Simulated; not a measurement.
For Ge (P6₃/mmc, No. 194, 8 atoms in the cell; start mp-1091415; another form than the element's usual one), PBE (PAW) gives:

```
Property              Result
------------------  --------
lattice constant a   4.066 Å
c axis length       13.336 Å
```

Task: What does PBE-D3(BJ) (plane waves, PAW) give for the same quantities?

Result: 
- lattice constant a: 4.021 Å (shrinks by 1.1 %)
- lattice parameter c: 13.204 Å (falls by 1.0 %)

Changes are worked out from the printed values.

Unless a cell is named, each level is at its own relaxed cell (PBE 23.87, PBE-D3(BJ) 23.11 Å³/atom).

Caveats: the relaxation could not lower the start's symmetry, so the cell can be a saddle point above a distorted one (PBE, PBE-D3(BJ)). The program's density-functional and Hartree–Fock values are scalar-relativistic unless marked +SOC, with PAW data made under PBE.

A start named mp-… is a Materials Project structure, which need not be a measured phase.
